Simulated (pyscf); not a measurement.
## Substitution at C: •O–OH + methane (CH₄) → H₃C–O–OH + H atom (H•)

Gas phase, doublet surface, charge 0. Bonds broken: C4–H6. Bonds formed: O1–C4. Structures and frequencies: ωB97X-D3(BJ)/def2-SVP in PySCF. Correlated levels are frozen-core, on RHF or UHF. ΔMP2 is the change of the MP2 total energy from the triple- to the quadruple-zeta basis.

Transition state (Å):

```xyz
8

O      0.5726     0.0157    -0.9655
O      0.3131     1.1614    -1.7120
H      1.1501     1.6491    -1.6576
C     -0.0700     0.2534     0.5568
H      0.5783     1.0800     0.8724
H     -0.6306     0.4237     1.9090
H      0.1681    -0.7608     0.8993
H     -1.0930     0.4816     0.2377
```

One imaginary mode, 1588i cm⁻¹; descent along it reached the two sides named.

```tsv
bond	change	reactant side (Å)	saddle	product side
C4–H6	breaks	1.099	1.474	3.7
O1–C4	forms	3.4	1.669	1.407
```

Electronic energies relative to the separated reactants (kcal/mol):

| level | barrier | reaction energy |
|---|---|---|
| ωB97X-D3(BJ)/def2-TZVP | 69.5 | +42.0 |
| PBE/def2-TZVP | 57.4 | +40.6 |
| r²SCAN/def2-TZVP | 59.7 | +42.4 |
| B3LYP-D3(BJ)/def2-TZVP | 64.1 | +43.6 |
| PBE0-D3(BJ)/def2-TZVP | 63.5 | +40.7 |
| M06-2X/def2-TZVP | 64.6 | +37.4 |
| ωB97M-D3(BJ)/def2-TZVP | 67.8 | +41.3 |
| HF/def2-TZVP | 88.3 | +45.5 |
| MP2/def2-QZVPP | 63.2 | +29.9 |
| CCSD/def2-TZVPP | 70.3 | +41.2 |
| CCSD(T)/def2-TZVPP | 66.6 | +39.5 |
| CCSD(T)/def2-TZVPP + ΔMP2(QZVPP) | 65.5 | +38.9 |

With CCSD(T)/def2-TZVPP + ΔMP2(QZVPP) energies and thermal terms (ideal gas, 1 atm, RRHO with modes under 100 cm⁻¹ raised to 100, one conformer, R ln 2 for rigid chiral ones), in kcal/mol:

| T (K) | ΔH‡ | ΔG‡ | ΔH | ΔG |
|---|---|---|---|---|
| 298 | 62.7 | 71.6 | +36.4 | +38.2 |
| 600 | 63.4 | 80.5 | +37.6 | +39.5 |
| 900 | 64.5 | 88.8 | +38.9 | +40.2 |
| 1200 | 65.6 | 96.7 | +40.2 | +40.4 |

The same reactants have a lower exit, to HO–OH + CH₃• (barrier +27.9 kcal/mol at ωB97M-D3(BJ), against +67.8 kcal/mol here). H₃C–O–OH lies 63.6 kcal/mol over its isomer HO–CH₂–OH, and others may lie lower still (electronic energy, ωB97M-D3(BJ)). This is the saddle that the search found; another between the same sides may lie lower. The angle at the attacked C is 178°. The CCSD(T) − MP2 part came from the unnamed code, without density fitting, on the same reference. A UHF reference is spin-contaminated (<S²> up to 0.85).
